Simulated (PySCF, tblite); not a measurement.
# C₇F₆O₂, a complex of two parts: infrared bands, interaction energy, NMR shifts, core binding energies and electronic excitations, part 4 of 4

tblite 0.8.0 and PySCF 2.14.0. Atoms count from 0, parts from 1.

## (9) TDDFT and polarisability: BP86/pcseg-1

Job settings and geometry (Å):

```
{"job": {"kind": "uv", "xc": "BP86", "basis": "pcseg-1", "nstates": 3, "ntriplets": 2, "tda": true}, "charge": 0, "multiplicity": 1, "parts": [{"atoms": "0-11", "charge": 0, "multiplicity": 1}, {"atoms": "12-14", "charge": 0, "multiplicity": 1}]}
F      0.863938     2.503279     0.016844
C      0.426088     1.247501     0.036604
C      1.334934     0.192681     0.049978
F      2.641591     0.440785     0.044886
C      0.875831    -1.121614     0.068167
F      1.744319    -2.129189     0.085738
C     -0.491799    -1.380412     0.073128
F     -0.931086    -2.636257     0.104711
C     -1.400820    -0.326148     0.061271
F     -2.707521    -0.576086     0.075304
C     -0.941996     0.988002     0.043137
F     -1.809908     1.995788     0.031911
O     -0.418683    -0.821787     2.905915
C     -0.721342    -1.418985     3.837773
O     -1.022872    -2.014067     4.762652
```

Level: TDA BP86/pcseg-1, vertical, gas phase, core orbitals frozen in the response.

The log of the run:

```text
coarse grid: 16296 points
cycle   1  E = -1015.6091144399  dE =  2.882e+00  |g| = 1.126e+00  |ddm| = 4.861e+00
cycle   2  E = -1014.8318003730  dE =  7.773e-01  |g| = 2.397e+00  |ddm| = 2.955e+00
cycle   3  E = -1015.8177226763  dE = -9.859e-01  |g| = 2.348e-01  |ddm| = 1.997e+00
cycle   4  E = -1015.8211213674  dE = -3.399e-03  |g| = 2.028e-01  |ddm| = 2.804e-01
cycle   5  E = -1015.8283648412  dE = -7.243e-03  |g| = 5.113e-02  |ddm| = 1.479e-01
cycle   6  E = -1015.8287527629  dE = -3.879e-04  |g| = 2.664e-02  |ddm| = 4.956e-02
cycle   7  E = -1015.8288814505  dE = -1.287e-04  |g| = 1.838e-03  |ddm| = 1.915e-02
cycle   8  E = -1015.8288819449  dE = -4.944e-07  |g| = 5.283e-04  |ddm| = 1.548e-03
final grid: 170496 points
cycle   9  E = -1016.0239380003  dE = -5.606e-05  |g| = 9.258e-03  |ddm| = 6.507e-02
cycle  10  E = -1016.0238891254  dE =  4.887e-05  |g| = 1.902e-02  |ddm| = 1.667e-02
cycle  11  E = -1016.0239522043  dE = -6.308e-05  |g| = 1.273e-03  |ddm| = 1.149e-02
cycle  12  E = -1016.0239525705  dE = -3.662e-07  |g| = 4.124e-04  |ddm| = 1.294e-03
cycle  13  E = -1016.0239526049  dE = -3.436e-08  |g| = 1.414e-04  |ddm| = 4.807e-04
cycle  14  E = -1016.0239526073  dE = -2.419e-09  |g| = 9.436e-05  |ddm| = 1.449e-04
cycle  15  E = -1016.0239526090  dE = -1.679e-09  |g| = 1.327e-05  |ddm| = 7.810e-05
cycle  16  E = -1016.0239526090  dE = -2.706e-11  |g| = 8.260e-06  |ddm| = 2.140e-05
converged SCF energy = -1016.0239526090

Static polarisability (au): isotropic 76.820, principal 51.019 85.593 93.848

Singlet excitations
state   eV       nm        f      main configurations
  1   4.9745    249.2   0.00000   H->L+1 0.47, H-1->L 0.47
  2   5.0230    246.8   0.00024   H->L+2 0.89, H->L 0.10
  3   5.0356    246.2   0.00000   H-1->L+2 0.91

Triplet excitations (Tamm-Dancoff, eV): 4.0965 4.4814

== part 1 alone, relaxed ==
coarse grid: 13032 points
cycle   1  E = -827.2286497769  dE =  2.194e+00  |g| = 7.640e-01  |ddm| = 4.367e+00
cycle   2  E = -826.8524576845  dE =  3.762e-01  |g| = 1.697e+00  |ddm| = 2.675e+00
cycle   3  E = -827.3201141669  dE = -4.677e-01  |g| = 1.517e-01  |ddm| = 1.774e+00
cycle   4  E = -827.3248117670  dE = -4.698e-03  |g| = 2.490e-02  |ddm| = 1.238e-01
cycle   5  E = -827.3249534603  dE = -1.417e-04  |g| = 4.252e-03  |ddm| = 2.155e-02
cycle   6  E = -827.3249565768  dE = -3.117e-06  |g| = 6.752e-04  |ddm| = 3.663e-03
final grid: 136872 points
cycle   7  E = -827.4638861088  dE = -5.377e-05  |g| = 2.231e-03  |ddm| = 6.312e-02
cycle   8  E = -827.4638853046  dE =  8.041e-07  |g| = 3.214e-03  |ddm| = 6.330e-03
cycle   9  E = -827.4638867653  dE = -1.461e-06  |g| = 7.712e-04  |ddm| = 3.706e-03
cycle  10  E = -827.4638869633  dE = -1.980e-07  |g| = 1.996e-04  |ddm| = 8.227e-04
cycle  11  E = -827.4638869356  dE =  2.765e-08  |g| = 8.436e-05  |ddm| = 2.710e-04
cycle  12  E = -827.4638869371  dE = -1.409e-09  |g| = 1.726e-05  |ddm| = 9.662e-05
cycle  13  E = -827.4638869371  dE = -4.707e-11  |g| = 1.156e-05  |ddm| = 3.302e-05
converged SCF energy = -827.4638869371

Static polarisability (au): isotropic 62.880, principal 29.423 79.602 79.614

Singlet excitations
state   eV       nm        f      main configurations
  1   4.9825    248.8   0.00000   H-1->L 0.50, H->L+1 0.50
  2   5.0971    243.2   0.00000   H->L+2 0.99
  3   5.0984    243.2   0.00000   H-1->L+2 0.99

Triplet excitations (Tamm-Dancoff, eV): 4.1061 4.4910

== part 2 alone, relaxed ==
coarse grid: 3264 points
cycle   1  E = -188.3754444780  dE =  6.807e-01  |g| = 8.447e-01  |ddm| = 2.122e+00
cycle   2  E = -187.9352574899  dE =  4.402e-01  |g| = 1.769e+00  |ddm| = 1.380e+00
cycle   3  E = -188.5038090087  dE = -5.686e-01  |g| = 6.069e-02  |ddm| = 9.597e-01
cycle   4  E = -188.5046164555  dE = -8.074e-04  |g| = 2.313e-02  |ddm| = 7.317e-02
cycle   5  E = -188.5047379400  dE = -1.215e-04  |g| = 2.043e-03  |ddm| = 1.715e-02
cycle   6  E = -188.5047381527  dE = -2.127e-07  |g| = 1.680e-03  |ddm| = 1.765e-03
final grid: 33624 points
cycle   7  E = -188.5611987981  dE =  5.980e-06  |g| = 1.069e-02  |ddm| = 1.155e-02
cycle   8  E = -188.5610856568  dE =  1.131e-04  |g| = 2.692e-02  |ddm| = 2.077e-02
cycle   9  E = -188.5612141067  dE = -1.284e-04  |g| = 5.139e-03  |ddm| = 1.687e-02
cycle  10  E = -188.5612190012  dE = -4.895e-06  |g| = 7.025e-04  |ddm| = 3.285e-03
cycle  11  E = -188.5612191069  dE = -1.056e-07  |g| = 1.865e-05  |ddm| = 4.821e-04
cycle  12  E = -188.5612191069  dE = -6.506e-11  |g| = 2.872e-06  |ddm| = 1.423e-05
converged SCF energy = -188.5612191069

Static polarisability (au): isotropic 12.611, principal 7.970 7.970 21.892

Singlet excitations
state   eV       nm        f      main configurations
  1   9.2403    134.2   0.00000   H-1->L 0.49, H->L+1 0.49
  2   9.5607    129.7   0.00000   H-1->L+1 0.50, H->L 0.50
  3   9.5607    129.7   0.00000   H->L+1 0.50, H-1->L 0.50

Triplet excitations (Tamm-Dancoff, eV): 8.2083 8.5730
```

It took 65 s on 1 thread of Intel Xeon 6975P-C, shared host; peak memory 0.88 GiB.

Frontier orbitals and where they lie:

```tsv
orbital	eV	atoms
HOMO−3	-9.46	O12 42 %, O14 42 %, C13 6 %
HOMO−2	-8.79	F0 9 %, F3 9 %, F11 9 %
HOMO−1	-6.74	C10 20 %, C4 20 %, C2 14 %
HOMO	-6.73	C6 23 %, C1 22 %, F7 10 %
LUMO	-1.87	C6 26 %, C1 25 %, C4 10 %
LUMO+1	-1.86	C2 23 %, C8 23 %, C10 18 %
LUMO+2	-1.83	C6 13 %, C1 12 %, C4 12 %
```

Further results of this job:

```tsv
property	computed
dipole moment (D)	0.41
polarisability (Å³)	11.38
HOMO–LUMO gap (eV)	4.86
−ε(HOMO) (eV)	6.73
```

What binding changes (parts relaxed alone, same level, their own basis):

```tsv
part	S1 alone (eV)	f	α alone (Å³)
1	4.98	0.000	9.32
2	9.24	0.000	1.87
```

## (10) Comparing the runs

Energies in kcal/mol, with wall time:

```tsv
run	counterpoise	BSSE	electrostatic	Pauli	orbital	dispersion	time
PBE0-D3(BJ)/def2-SVP	-0.97	1.23	-2.00	3.08	-1.75	-1.52	57 s
r2SCAN-D4/def2-SVP	-0.98	1.14	-1.91	2.36	-1.83	-0.75	91 s
```

## (11) Run by run: NMR shifts

Shifts (ppm) of some atoms, chosen among heavy atoms and hydrogens apart, with basis size and wall time:

```tsv
run	C6	F0	F9	F5	F7	functions	time
PBE0/pcSseg-1	150.3	-176.0	-176.7	-176.7	-176.9	255	76 s
wB97X-D/pcSseg-0	167.2	-159.2	-159.7	-159.8	-159.3	135	36 s
```

## (12) What came out

This closing draws on all 4 parts.

```
                                                    quantity                                                value
                                   binding energy (GFN2-xTB)                                       -3.38 kcal/mol
                   strongest single infrared mode (GFN2-xTB)                                            2591 cm⁻¹
     interaction energy, counterpoise (PBE0-D3(BJ)/def2-SVP)                                       -0.97 kcal/mol
                                         superposition error                                        1.23 kcal/mol
                           binding energy (with deformation)                                       -0.89 kcal/mol
             ΔG of binding, 298 K, 1 atm (xTB thermal terms)                                        +7.5 kcal/mol
                      13C shifts against TMS (PBE0/pcSseg-1)  150.3, 149.6, 149.3, 148.8, 148.8, 148.7, 129.8 ppm
                    19F shifts against CFCl3 (PBE0/pcSseg-1)   -176.0, -176.2, -176.4, -176.7, -176.7, -176.9 ppm
                      17O shifts against H2O (PBE0/pcSseg-1)                                     118.9, 111.0 ppm
C1s binding energies, SCAN/pcX-2 (standing for 2 of 7 atoms)                              C4 293.94, C6 293.93 eV
O1s binding energies, SCAN/pcX-2 (standing for 1 of 2 atoms)                                        O12 541.40 eV
                               lowest singlet (BP86/pcseg-1)                          4.97 eV (249 nm), f = 0.000
                    brightest single state of those computed                          state 2, 5.02 eV, f = 0.000
                                              lowest triplet                                              4.10 eV
 range of the interaction energy over the runs of this table                              -0.98 to -0.97 kcal/mol
                                    range of the shift of F7                                 -176.9 to -159.3 ppm
```

**Reading.** In the structure that the search hands on, at its xTB geometry, the leading contact, judged by the atoms' radii, is C6···O12 (inside the van der Waals sum, 2.89 Å). No mode is clearly imaginary at GFN2-xTB; the softest is at -9 cm⁻¹, numerical noise about zero. Of the attraction, electrostatic 38 %, orbital 33 %, dispersion 29 %; Pauli repulsion takes back 3.08 kcal/mol. The terms sum to the uncorrected energy, so the orbital term holds the superposition error. The superposition error is 127 % of the corrected value, so this basis is small for the task. With harmonic xTB thermal terms the free energy of binding in the gas phase is about +7.5 kcal/mol; soft modes make that rough. The geometry is that of tight binding, not a minimum at this level, so the binding values are rough. The C1s levels computed lie within 0.01 eV of one another, too close to rank. Only 2 of the 7 C atoms are covered by sound results. The interaction energy runs from -0.98 (r2SCAN-D4/def2-SVP) to -0.97 kcal/mol (PBE0-D3(BJ)/def2-SVP).
